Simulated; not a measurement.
Input for the program: R-RI-MP2/aug-cc-pVTZ on C2H4O2 (a complex), monomers drawn apart or pushed together. Files ending in .json are basis or fitting sets from the Basis Set Exchange.

Input:
```yaml
crystal:
  periodic: [false, false, false]
  atoms:
    - {symbol: C, position_ang: [0.43440576, -0.15437601, -0.13975507]}
    - {symbol: O, position_ang: [-0.14454213, 0.89753345, -0.22196946]}
    - {symbol: H, position_ang: [-0.10029360, -1.12086560, -0.13961675]}
    - {symbol: H, position_ang: [1.53564523, -0.21590842, -0.08094594]}
    - {symbol: C, position_ang: [-0.06552136, 0.54432634, 3.26178547]}
    - {symbol: O, position_ang: [0.50113844, -0.46229225, 2.92746230]}
    - {symbol: H, position_ang: [-0.22954785, 0.78370405, 4.32811821]}
    - {symbol: H, position_ang: [-0.44365292, 1.26816602, 2.51828380]}
basis:
  gaussian:
    orbitals: aug-cc-pVTZ
    fitting: {mean_field: def2-universal-JKFIT, correlation: aug-cc-pVTZ-RIFIT.json}
magnetization: {spin_polarized: false}
correlation: {method: mp2, electrons: outside_noble_gas}
scf: {lower_state_search: off}
```

Program output:

```
WARN dft: RAYON_NUM_THREADS=2 ignored (pool sized by the plan → 2); use --threads N
Functional definition: HF
these checks for a lower state are left out or cut short: stability, starts, cluster_reference, orbital_swaps, neighbouring_geometries, increment
integrals: 0.27 GiB planned
376 factors; integrals over basis functions are off by at most 9.9e-1 eV
mean field: 0.46 GiB planned
mean field evaluation 1: about -6195.8960 eV, gradient 4.4e1 eV
mean field evaluation 2: about -6197.7918 eV, gradient 3.4e1 eV
mean field evaluation 4: about -6199.6368 eV, gradient 8.0e-1 eV
mean field evaluation 8: about -6199.6420 eV, gradient 2.2e-6 eV
mean field -6199.64202241 eV, -227.8326420552 hartree, gradient 2.2e-6 eV, S^2 0.000000; 0 other end points of the search recorded, 0 dependent functions left out
4 core orbitals not correlated
608 factors; their error is unknown
reference -6199.64202241 eV, -227.8326420552 hartree; 12, 12 occupied and 260, 260 virtual orbitals, 608 factors
second order -21.92168617 eV of doubles, -0.00000000 eV of singles
Total energy: -6221.56370857 eV, -228.6382491628 hartree
Checks for a lower state left out: stability, starts, cluster_reference, orbital_swaps, neighbouring_geometries, increment
```

The run converged.

Cost: about 4 core-seconds (a rough figure).
